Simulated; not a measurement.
Input:

Input:
```yaml
crystal:
  periodic: [false, false, false]
  atoms:
    - {symbol: Si, position_ang: [-0.00000000, -0.00000000, -0.55379891]}
    - {symbol: O, position_ang: [0.00000000, 0.00000000, 0.96914808]}
basis:
  gaussian:
    orbitals: STO-3G
hamiltonian:
  xc: {name: PBE0}
total_charge: 1
magnetization: {spin_polarized: true, initial_magnetization: 1}
```

### Question
Predict the final energy.

### Answer
-359.79377 Eh (PBE0/STO-3G). The basis has 14 functions.
